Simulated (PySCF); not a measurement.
Isomers of C14H10. Level of theory: PBE0-D3(BJ)/def2-SVP geometry optimisation, gas phase (PySCF 2.14.0). Energies are electronic, without zero-point or thermal terms, for one conformer each. No frequencies were run at this level. Point groups hold within 0.08 Å.

Question: Rank from lowest to highest electronic energy at this level (kcal/mol).
A. anthracene, `c1ccc2cc3ccccc3cc2c1`
B. tolan (`C(#Cc1ccccc1)c1ccccc1`)
C. phenanthrene, `c1ccc2c(c1)ccc1ccccc12`

Answer: C (0.0), A (6.1), B (57.6).

As drawn, the highest has a C≡C bond, which the lowest lacks.

```json
{"SMILES": "c1ccc2c(c1)ccc1ccccc12", "E (Eh)": "-538.54863", "E rel (kcal/mol)": "0.0", "dipole (D)": "0.04", "point group": "C2v", "A, B, C (MHz)": "1617, 552.8, 412.0"}
{"SMILES": "c1ccc2cc3ccccc3cc2c1", "E (Eh)": "-538.53897", "E rel (kcal/mol)": "6.1", "dipole (D)": "0.00", "point group": "D2h", "A, B, C (MHz)": "2149, 452.5, 373.8"}
{"SMILES": "C(#Cc1ccccc1)c1ccccc1", "E (Eh)": "-538.45681", "E rel (kcal/mol)": "57.6", "dipole (D)": "0.00", "point group": "D2", "A, B, C (MHz)": "2843, 248.1, 228.6"}
```

Question: How do the relative energies change in single points at PBE0/pcSseg-1 (no added dispersion term) on the same geometries?

Answer: 
| SMILES | PBE0-D3(BJ)/def2-SVP (kcal/mol) | PBE0/pcSseg-1 (kcal/mol) | shift |
| --- | --- | --- | --- |
| c1ccc2c(c1)ccc1ccccc12 | 0.0 | 0.0 | 0.0 |
| c1ccc2cc3ccccc3cc2c1 | 6.1 | 5.6 | -0.5 |
| C(#Cc1ccccc1)c1ccccc1 | 57.6 | 52.0 | -5.6 |

Each column counts from its own lowest isomer. The order is unchanged; the largest shift is 5.6 kcal/mol.

Question: As an exercise, what shares would exp(−E/RT) give at 1000 K from these electronic energies alone (no entropy, no degeneracies)?

Answer: RT = 1.987 kcal/mol: c1ccc2c(c1)ccc1ccccc12 95.5 %, c1ccc2cc3ccccc3cc2c1 4.5 %, C(#Cc1ccccc1)c1ccccc1 under 0.1 %.

Wall times with 24 atoms in the input: PBE0/pcSseg-1 NMR shielding (3 runs), 42 to 79 s each; PBE0-D3(BJ)/def2-SVP geometry optimisation (3 runs), 2 to 3.2 min each. They ran on 2 threads of various Intel Xeon processors. Each time covers all that its run computed. The hosts were shared with other jobs.
